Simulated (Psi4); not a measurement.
# MP2/cc-pVDZ run of C3H4O (methylketene)

What is the vertical singlet–triplet gap of C3H4O (methylketene) at MP2/cc-pVDZ? 

The results are computed with Psi4 1.11.

## Step 1: The structure to begin with

C3H4O has 8 atoms, charge 0, and is taken as a singlet. As SMILES, `CC=C=O`. The coordinates come from a PBE0-D4/def2-TZVP relaxation.

Bond lengths: C1–C2 1.502 Å, C2–C3 1.308 Å, C3–O4 1.160 Å, C1–H5 1.093 Å, C1–H6 1.093 Å, C1–H7 1.090 Å, C2–H8 1.084 Å. Angles: C1–C2–C3 123.5°, C2–C3–O4 179.9°, C1–C2–H8 121.0°, C3–C2–H8 115.6°, C2–C1–H5 111.1°, C2–C1–H6 111.1°, C2–C1–H7 111.3°, H5–C1–H6 107.9°, H5–C1–H7 107.7°, H6–C1–H7 107.7°.

## Step 2: A single-point energy at MP2/cc-pVDZ

Input file job.dat:

```
memory 2200 mb

molecule system {
  C     -0.527260     0.797080    -0.183660
  C     -0.086970    -0.563690     0.274760
  C      1.122630    -1.027770     0.097370
  O      2.196540    -1.437400    -0.061070
  H     -1.351730     0.723880    -0.897750
  H     -0.866500     1.405090     0.659100
  H      0.287360     1.332930    -0.671970
  H     -0.774070    -1.230150     0.783200
  symmetry c1
  no_reorient
  no_com
}

set globals {
  reference       rhf
  puream          true
  e_convergence   1e-09
  d_convergence   1e-08
  scf_type        pk
  num_frozen_docc 4
  mp2_type        conv
}

e_tot, wfn = energy("mp2/cc-pVDZ", return_wfn=True)
print_variables()
```

The run is started by

```
$ psi4 -i job.dat -o job.out -n 1
```

job.out:

```text
[...]
  Running in c1 symmetry.
[...]
  Nuclear repulsion =  102.657274662979461
[...]
  Multiplicity = 1
[...]
  Nalpha       = 15
  Nbeta        = 15
[...]
    Number of basis functions: 76
[...]
   @RHF iter   1:  -190.68273373523064   -7.57006e-01   5.51088e-03 ADIIS/DIIS
[...]
   @RHF iter  13:  -190.77695695238765   -2.10321e-12   3.30448e-09 DIIS
[...]
    Orbital Energies [Eh]
    ---------------------
    Doubly Occupied:
       1A    -20.622096     2A    -11.376124     3A    -11.249479
       4A    -11.241132     5A     -1.466926     6A     -1.083137
       7A     -0.931366     8A     -0.741498     9A     -0.679299
      10A     -0.637530    11A     -0.617251    12A     -0.574433
      13A     -0.552984    14A     -0.528620    15A     -0.341551
[...]
  @RHF Final Energy:  -190.77695695238765
   => Energetics <=
    Nuclear Repulsion Energy =            102.6572746629794608
    One-Electron Energy =                -461.5816081843106531
    Two-Electron Energy =                 168.1473765689435140
    Total Energy =                       -190.7769569523876498
[...]
 Multipole Moments:
 ------------------------------------------------------------------------------------
     Multipole            Electronic (a.u.)      Nuclear  (a.u.)        Total (a.u.)
 ------------------------------------------------------------------------------------
 L = 1.  Multiply by 2.5417464519 to convert [e a0] to [Debye]
 Dipole X            :        -34.5598680           33.8596970           -0.7001710
 Dipole Y            :         26.8562490          -26.5199062            0.3363428
 Dipole Z            :         -0.9001100            0.9729066            0.0727966
 Magnitude           :                                                    0.7801700
[...]
	SCS-MP2 Total Energy (a.u.)        :  -191.34289612615714
	SOS-MP2 Total Energy (a.u.)        :  -191.29390538295638
	SCSN-MP2 Total Energy (a.u.)       :  -191.03562807648768
[...]
	SOS-PI-MP2 Total Energy (a.u.)     :  -191.38006345471783
[...]
	MP2 Total Energy (a.u.)            :  -191.35471954079722
[...]
```

Run time: 6.9 s. Hardware: 1 thread of Intel Xeon Platinum 8259CL at 2.50GHz (Skylake/Cascade Lake), shared host; peak memory 0.32 GiB.

## Step 3: The triplet, same level

Input file job.json:

```json
{
  "schema_name": "qcschema_input",
  "schema_version": 1,
  "molecule": {
    "schema_name": "qcschema_molecule",
    "schema_version": 2,
    "symbols": ["C", "C", "C", "O", "H", "H", "H", "H"],
    "geometry": [-0.996377, 1.5062629, -0.3470671, -0.16434948, -1.06521972, 0.51922115, 2.12146324, -1.94220382, 0.18400263, 4.15085902, -2.71629233, -0.11540557, -2.55439949, 1.36793495, -1.69650163, -1.63744769, 2.65523528, 1.24551849, 0.5430317, 2.51887264, -1.26983926, -1.4627803, -2.32464659, 1.4800335],
    "molecular_charge": 0,
    "molecular_multiplicity": 3,
    "fix_symmetry": "c1"
  },
  "driver": "energy",
  "model": {
    "method": "mp2",
    "basis": "cc-pVDZ"
  },
  "keywords": {
    "reference": "uhf",
    "puream": true,
    "e_convergence": 1e-09,
    "d_convergence": 1e-08,
    "scf_type": "pk",
    "num_frozen_docc": 4,
    "mp2_type": "conv",
    "maxiter": 100
  }
}
```

The run is started by

```
$ psi4 --qcschema job.json -n 1 --memory 2200MB
```

stdout:

```text
[...]
  Running in c1 symmetry.
[...]
  Nuclear repulsion =  102.657274755600483
[...]
  Multiplicity = 3
[...]
  Nalpha       = 16
  Nbeta        = 14
[...]
    Number of basis functions: 76
[...]
   @UHF iter   1:  -190.56763660219565   -6.41909e-01   5.05665e-03 ADIIS/DIIS
[...]
   @UHF iter  18:  -190.67538066248181   -1.25056e-12   5.40530e-09 DIIS
[...]
   @S^2 Observed:                2.050028943E+00
[...]
    Orbital Energies [Eh]
    ---------------------
    Alpha Occupied:
       1A    -20.601244     2A    -11.306160     3A    -11.280925
       4A    -11.250183     5A     -1.456514     6A     -1.129040
       7A     -0.954917     8A     -0.756607     9A     -0.701485
      10A     -0.666319    11A     -0.640986    12A     -0.595855
      13A     -0.592886    14A     -0.551078    15A     -0.415585
      16A     -0.242596
    Alpha Virtual:
      17A      0.184256    18A      0.207882    19A      0.230518
      20A      0.241196    21A      0.250228    22A      0.352287
      23A      0.408578    24A      0.462939    25A      0.592212
[...]
  @UHF Final Energy:  -190.67538066248181
   => Energetics <=
    Nuclear Repulsion Energy =            102.6572747556004828
    One-Electron Energy =                -461.7114030092304802
    Two-Electron Energy =                 168.3787475911481692
    Total Energy =                       -190.6753806624818139
  UHF NO Occupations:
  HONO-2 :   14  A 1.9813380
  HONO-1 :   15  A 1.0000000
[...]
 Multipole Moments:
 ------------------------------------------------------------------------------------
     Multipole            Electronic (a.u.)      Nuclear  (a.u.)        Total (a.u.)
 ------------------------------------------------------------------------------------
 L = 1.  Multiply by 2.5417464519 to convert [e a0] to [Debye]
 Dipole X            :          3.9881570           -5.1059281           -1.1177711
 Dipole Y            :         -3.5633460            4.1141787            0.5508327
 Dipole Z            :          0.3073817           -0.1972446            0.1101371
 Magnitude           :                                                    1.2509832
[...]
	SCS-MP2 Total Energy (a.u.)        :  -191.20089805697015
	SOS-MP2 Total Energy (a.u.)        :  -191.15424329557243
	SCSN-MP2 Total Energy (a.u.)       :  -190.92171780266179
[...]
	SOS-PI-MP2 Total Energy (a.u.)     :  -191.23405373442085
[...]
	MP2 Total Energy (a.u.)            :  -191.21439714091716
[...]
```

The result, in JSON:

```text
{
 "driver": "energy",
 "model": {
  "method": "mp2",
  "basis": "cc-pVDZ"
 },
 "success": true,
 "return_result": -191.21439714091716,
 "properties": {
  "calcinfo_nbasis": 76,
  "calcinfo_nmo": 76,
  "calcinfo_nalpha": 16,
  "calcinfo_nbeta": 14,
  "calcinfo_natom": 8,
  "nuclear_repulsion_energy": 102.65727475560048,
  "return_energy": -191.21439714091716,
  "scf_one_electron_energy": -461.7114030092305,
  "scf_two_electron_energy": 168.37874759114817,
  "scf_dipole_moment": [-1.1177710818266995, 0.550832725581095, 0.11013711227153],
  "scf_total_energy": -190.6753806624818,
  "scf_iterations": 18,
  "mp2_same_spin_correlation_energy": -0.13996428419316864,
  "mp2_opposite_spin_correlation_energy": -0.39905219424217797,
  "mp2_singles_energy": 0.0,
  "mp2_doubles_energy": -0.5390164784353466,
  "mp2_correlation_energy": -0.5390164784353431,
  "mp2_total_energy": -191.21439714091716
 }
}
```

It took 7.5 s on 1 thread of Intel Xeon Platinum 8259CL at 2.50GHz (Skylake/Cascade Lake), shared host; peak memory 0.33 GiB.

## Step 4: What came out

At MP2/cc-pVDZ, 4 core orbitals frozen:

```
                                                           quantity          value
                                              singlet: total energy  -191.35472 Eh
                       singlet: HOMO energy (Hartree–Fock orbitals)       -9.29 eV
                       singlet: LUMO energy (Hartree–Fock orbitals)        3.68 eV
                     singlet: HOMO–LUMO gap (Hartree–Fock orbitals)       12.97 eV
               singlet: correlation energy (4 core orbitals frozen)     -577.8 mEh
                                              triplet: total energy  -191.21440 Eh
triplet: HOMO energy (Hartree–Fock orbitals) (highest over α and β)       -6.60 eV
 triplet: LUMO energy (Hartree–Fock orbitals) (lowest over α and β)        1.08 eV
               triplet: correlation energy (4 core orbitals frozen)     -539.0 mEh
                         triplet: ⟨S²⟩ of the reference determinant          2.050
                   vertical energy of the triplet above the singlet       3.818 eV
```

In words: At this shape the triplet lies 3.82 eV (368 kJ/mol) above the singlet.
